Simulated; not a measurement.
## Molecular dynamics of CH$_{2}$BN

input.yaml

```yaml
crystal:
  periodic: [false, false, false]
  atoms:
    - { symbol: B, position_ang: [-0.744933, 1.227501, -0.317752] }
    - { symbol: C, position_ang: [-0.530207, -0.367693, -0.147658] }
    - { symbol: "N", position_ang: [0.461985, 0.380766, 0.1245] }
    - { symbol: H, position_ang: [-0.607991, -1.46089, -0.102488] }
    - { symbol: H, position_ang: [1.421155, 0.220316, 0.443399] }
basis:
  gaussian: { orbitals: def2-SVP }
hamiltonian:
  xc: pbe0
md:
  timestep: 2.0
  n_steps: 40
  ensemble: nve
  temperature: 300.0
  initial_velocities: maxwell_boltzmann
  seed: 349314
```

Run as:

```bash
$ dft run input.yaml --threads 1 --pin off --max-ram 2048MiB --backend cpu --events-out ev --progress --plain --runs-dir out
```

It starts from a relaxed structure.

Output, in part (step lines, the closing report, with atoms numbered from 0):

```
md step     0: t =     0.00 fs  T =   300.0 K  F+E_penalty+E_count = -3224.94945127 eV  E_kin = 0.116334 eV  conserved = -3224.83311727 eV  (23 SCF iters)
md step     1: t =     2.00 fs  T =   224.0 K  F+E_penalty+E_count = -3224.90877205 eV  E_kin = 0.086879 eV  conserved = -3224.82189258 eV  (26 SCF iters)
md step     2: t =     4.00 fs  T =   143.6 K  F+E_penalty+E_count = -3224.88409747 eV  E_kin = 0.055693 eV  conserved = -3224.82840424 eV  (26 SCF iters)
md step     3: t =     6.00 fs  T =    44.1 K  F+E_penalty+E_count = -3224.83818481 eV  E_kin = 0.017100 eV  conserved = -3224.82108513 eV  (28 SCF iters)
md step     4: t =     8.00 fs  T =    59.5 K  F+E_penalty+E_count = -3224.84868564 eV  E_kin = 0.023077 eV  conserved = -3224.82560849 eV  (27 SCF iters)
md step     5: t =    10.00 fs  T =   104.0 K  F+E_penalty+E_count = -3224.86447915 eV  E_kin = 0.040344 eV  conserved = -3224.82413533 eV  (26 SCF iters)
md step     6: t =    12.00 fs  T =   169.9 K  F+E_penalty+E_count = -3224.89424354 eV  E_kin = 0.065868 eV  conserved = -3224.82837518 eV  (26 SCF iters)
md step     7: t =    14.00 fs  T =   201.8 K  F+E_penalty+E_count = -3224.90446788 eV  E_kin = 0.078259 eV  conserved = -3224.82620919 eV  (26 SCF iters)
md step     8: t =    16.00 fs  T =   205.3 K  F+E_penalty+E_count = -3224.90583538 eV  E_kin = 0.079604 eV  conserved = -3224.82623179 eV  (26 SCF iters)
md step     9: t =    18.00 fs  T =   186.1 K  F+E_penalty+E_count = -3224.90098804 eV  E_kin = 0.072152 eV  conserved = -3224.82883645 eV  (25 SCF iters)
md step    10: t =    20.00 fs  T =   113.0 K  F+E_penalty+E_count = -3224.86749611 eV  E_kin = 0.043814 eV  conserved = -3224.82368219 eV  (26 SCF iters)
md step    11: t =    22.00 fs  T =    68.6 K  F+E_penalty+E_count = -3224.85177892 eV  E_kin = 0.026592 eV  conserved = -3224.82518663 eV  (26 SCF iters)
md step    12: t =    24.00 fs  T =    74.8 K  F+E_penalty+E_count = -3224.85094874 eV  E_kin = 0.029020 eV  conserved = -3224.82192840 eV  (26 SCF iters)
md step    13: t =    26.00 fs  T =   175.4 K  F+E_penalty+E_count = -3224.89647184 eV  E_kin = 0.068029 eV  conserved = -3224.82844253 eV  (26 SCF iters)
md step    14: t =    28.00 fs  T =   237.2 K  F+E_penalty+E_count = -3224.91586624 eV  E_kin = 0.091974 eV  conserved = -3224.82389188 eV  (26 SCF iters)
md step    15: t =    30.00 fs  T =   258.0 K  F+E_penalty+E_count = -3224.93200150 eV  E_kin = 0.100054 eV  conserved = -3224.83194734 eV  (26 SCF iters)
md step    16: t =    32.00 fs  T =   149.9 K  F+E_penalty+E_count = -3224.88060214 eV  E_kin = 0.058134 eV  conserved = -3224.82246826 eV  (26 SCF iters)
md step    17: t =    34.00 fs  T =   100.3 K  F+E_penalty+E_count = -3224.86558275 eV  E_kin = 0.038902 eV  conserved = -3224.82668083 eV  (25 SCF iters)
md step    18: t =    36.00 fs  T =    64.4 K  F+E_penalty+E_count = -3224.84756732 eV  E_kin = 0.024969 eV  conserved = -3224.82259850 eV  (26 SCF iters)
md step    19: t =    38.00 fs  T =   115.8 K  F+E_penalty+E_count = -3224.87223664 eV  E_kin = 0.044894 eV  conserved = -3224.82734217 eV  (25 SCF iters)
md step    20: t =    40.00 fs  T =   168.9 K  F+E_penalty+E_count = -3224.89270379 eV  E_kin = 0.065501 eV  conserved = -3224.82720265 eV  (26 SCF iters)
md step    21: t =    42.00 fs  T =   179.7 K  F+E_penalty+E_count = -3224.89383507 eV  E_kin = 0.069688 eV  conserved = -3224.82414727 eV  (26 SCF iters)
md step    22: t =    44.00 fs  T =   206.0 K  F+E_penalty+E_count = -3224.91038366 eV  E_kin = 0.079866 eV  conserved = -3224.83051735 eV  (26 SCF iters)
md step    23: t =    46.00 fs  T =   157.3 K  F+E_penalty+E_count = -3224.88292766 eV  E_kin = 0.061013 eV  conserved = -3224.82191497 eV  (26 SCF iters)
md step    24: t =    48.00 fs  T =   144.7 K  F+E_penalty+E_count = -3224.88513253 eV  E_kin = 0.056107 eV  conserved = -3224.82902568 eV  (26 SCF iters)
md step    25: t =    50.00 fs  T =    88.2 K  F+E_penalty+E_count = -3224.85651561 eV  E_kin = 0.034205 eV  conserved = -3224.82231111 eV  (25 SCF iters)
md step    26: t =    52.00 fs  T =   105.3 K  F+E_penalty+E_count = -3224.86768355 eV  E_kin = 0.040838 eV  conserved = -3224.82684536 eV  (26 SCF iters)
md step    27: t =    54.00 fs  T =   136.0 K  F+E_penalty+E_count = -3224.87557164 eV  E_kin = 0.052754 eV  conserved = -3224.82281733 eV  (26 SCF iters)
md step    28: t =    56.00 fs  T =   206.1 K  F+E_penalty+E_count = -3224.90912749 eV  E_kin = 0.079925 eV  conserved = -3224.82920228 eV  (26 SCF iters)
md step    29: t =    58.00 fs  T =   215.0 K  F+E_penalty+E_count = -3224.91016333 eV  E_kin = 0.083358 eV  conserved = -3224.82680572 eV  (26 SCF iters)
md step    30: t =    60.00 fs  T =   177.9 K  F+E_penalty+E_count = -3224.89542885 eV  E_kin = 0.068991 eV  conserved = -3224.82643829 eV  (26 SCF iters)
md step    31: t =    62.00 fs  T =   120.1 K  F+E_penalty+E_count = -3224.87198839 eV  E_kin = 0.046575 eV  conserved = -3224.82541339 eV  (26 SCF iters)
md step    32: t =    64.00 fs  T =    99.8 K  F+E_penalty+E_count = -3224.86371208 eV  E_kin = 0.038715 eV  conserved = -3224.82499687 eV  (27 SCF iters)
md step    33: t =    66.00 fs  T =   128.0 K  F+E_penalty+E_count = -3224.87515500 eV  E_kin = 0.049637 eV  conserved = -3224.82551848 eV  (26 SCF iters)
md step    34: t =    68.00 fs  T =   162.8 K  F+E_penalty+E_count = -3224.88896227 eV  E_kin = 0.063149 eV  conserved = -3224.82581311 eV  (26 SCF iters)
md step    35: t =    70.00 fs  T =   181.4 K  F+E_penalty+E_count = -3224.89993634 eV  E_kin = 0.070357 eV  conserved = -3224.82957983 eV  (26 SCF iters)
md step    36: t =    72.00 fs  T =   143.8 K  F+E_penalty+E_count = -3224.87742987 eV  E_kin = 0.055763 eV  conserved = -3224.82166719 eV  (26 SCF iters)
md step    37: t =    74.00 fs  T =   148.3 K  F+E_penalty+E_count = -3224.88695466 eV  E_kin = 0.057489 eV  conserved = -3224.82946521 eV  (25 SCF iters)
md step    38: t =    76.00 fs  T =   115.5 K  F+E_penalty+E_count = -3224.86634345 eV  E_kin = 0.044807 eV  conserved = -3224.82153674 eV  (26 SCF iters)
md step    39: t =    78.00 fs  T =   163.6 K  F+E_penalty+E_count = -3224.89308948 eV  E_kin = 0.063451 eV  conserved = -3224.82963882 eV  (25 SCF iters)
md step    40: t =    80.00 fs  T =   145.3 K  F+E_penalty+E_count = -3224.87941034 eV  E_kin = 0.056340 eV  conserved = -3224.82307006 eV  (25 SCF iters)
Total energy: -3224.87943232 eV, -118.5121332360 hartree
Atom 0 at    -0.754783     1.222627    -0.329197 Å, force     0.040534    -0.062776     0.016758 eV/Å
Atom 1 at    -0.522851    -0.368678    -0.151837 Å, force    -0.147242     0.297384     0.434558 eV/Å
Atom 2 at     0.470630     0.391971     0.139937 Å, force    -1.363955    -0.982412    -0.821764 eV/Å
Atom 3 at    -0.695988    -1.471151    -0.088667 Å, force     0.447291     0.679223    -0.133399 eV/Å
Atom 4 at     1.407010     0.138877     0.387612 Å, force     1.023372     0.068581     0.503848 eV/Å
Dipole moment:     0.686385    -1.022501     0.278051 e Å
```

The run went to its last step. The conserved energy stayed within 2.5 meV per atom of its start (net change 2 meV per atom), so the integration is sound. Over the second half the temperature averaged 0.51 of the 300 K drawn at the start: a run that starts near a minimum puts about half its kinetic energy into the potential. A step of 2 fs is long for free X–H stretches (periods near 10 fs) and can bias their spread and the temperature. A run of 0.08 ps of so small a system gives no equilibrium averages.

The same pairs are bonded in the first frame and the last. Pairs count as bonded within 1.25 times the sum of covalent radii (0.12 Å more for H–H).

Last frame:

```xyz
5
Properties=species:S:1:pos:R:3
B -0.755 1.223 -0.329
C -0.523 -0.369 -0.152
N 0.471 0.392 0.140
H -0.696 -1.471 -0.089
H 1.407 0.139 0.388
```

Time of the run: 35 s on 1 thread of Arm Neoverse V2, on a shared host, peak memory 0.091 GiB.
